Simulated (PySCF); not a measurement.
Gas-phase reaction: 2 C2HF3 + H2 = 3 CHF2 + CH

Computed with PySCF and rigid-rotor harmonic-oscillator thermochemistry at 1 bar. † marks an energy on the PBE0/def2-TZVP geometry and frequencies; other levels use their own. Open shells (unrestricted): CHF2 (multiplicity 2), CH (multiplicity 2, electronic degeneracy 4); the rest are closed-shell singlets. Spin-orbit splitting is ignored; it lowers the true energy and changes the entropy of CH. B3LYP is the form with VWN-RPA correlation. CHF2: computed as isolated molecules; such fragments, hydroxides, amides, oligomers or adducts are transient or little studied in the gas. The harmonic model lacks anharmonicity and excited electronic states, which grow with temperature; levels with a mode under 35 cm⁻¹ are left out. Warning, spin contamination: CH (B3LYP/def2-TZVP†, BLYP/def2-TZVP†, M06-2X/def2-TZVP†, PBE/def2-SVP).

ΔH° and ΔS° at 298 K: B3LYP/def2-TZVP† 823 kJ, 237 J/K; BLYP/def2-TZVP† 829 kJ, 237 J/K; M06-2X/def2-TZVP† 862 kJ, 237 J/K; PBE/def2-SVP 904 kJ, 234 J/K.

**Question.** With the heat capacities included, give log10 K (1 bar) at 800, 1000, 1600, 1800, 2000 K from B3LYP/def2-TZVP†, BLYP/def2-TZVP†, M06-2X/def2-TZVP†, PBE/def2-SVP.

**Answer.** 
| T (K) | B3LYP/def2-TZVP† | BLYP/def2-TZVP† | M06-2X/def2-TZVP† | PBE/def2-SVP |
|---|---|---|---|---|
| 800 | -41.6 | -42.0 | -44.2 | -47.1 |
| 1000 | -31.0 | -31.3 | -33.1 | -35.4 |
| 1600 | -15.2 | -15.4 | -16.5 | -18.0 |
| 1800 | -12.3 | -12.5 | -13.4 | -14.8 |
| 2000 | -10.0 | -10.1 | -11.0 | -12.3 |
